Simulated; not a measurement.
Input file:

```yaml
crystal:
  periodic: [false, false, false]
  atoms:
    - {symbol: Si, position_ang: [0.000000, -0.072260, 0.000000]}
    - {symbol: H, position_ang: [0.000000, 1.006740, 1.115800]}
    - {symbol: H, position_ang: [0.000000, 1.006740, -1.115800]}
basis:
  gaussian: {orbitals: def2-SVPD}
magnetization: {spin_polarized: false, initial_magnetization: 2}
correlation: {method: sc_nevpt2, electrons: all, active_space: {window: {electrons: 4, orbitals: 4}, states: [{multiplicity: 3, irrep: 12, weights: [1]}]}}
```

```sh
$ dft run in.yaml --threads 1 --pin off --events-out ev --progress --plain --max-ram 2393MiB
```

**Question.** How does this run end?

**Answer.** Stopped by an error. The input was made wrong on purpose (irrep not in the group), so the run isn't a sound calculation of what was asked.
```
the irreps are read with x along [1.000, -0.000, 0.000], y along [0.000, 0.000, -1.000] and z along [0.000, 1.000, 0.000] of the geometry given
619 factors; integrals over basis functions are off by at most 1.9e-7 eV
mean field evaluation 1: about -7887.8747 eV, gradient 7.5e0 eV
mean field evaluation 2: about -7887.8747 eV, gradient 7.5e0 eV
mean field evaluation 4: about -7888.6115 eV, gradient 9.8e-1 eV
mean field evaluation 8: about -7888.6299 eV, gradient 1.3e-3 eV
mean field -7888.62993106 eV, -289.9018028610 hartree, gradient 2.2e-6 eV, S^2 2.000000; 0 other end points of the search recorded, 0 dependent functions left out
reference -7888.62993106 eV, -289.9018028610 hartree; 9, 7 occupied and 31, 33 virtual orbitals, 619 factors
Error: the irrep 12 is not accepted for these orbitals, which take A1, B1, B2, A2, or 1 to 4
```

The run behind this (3 atoms in its input) lasted 0.18 s of wall time on one thread of Arm Neoverse V2. The host was shared, so the time is rough. The program was a development build.
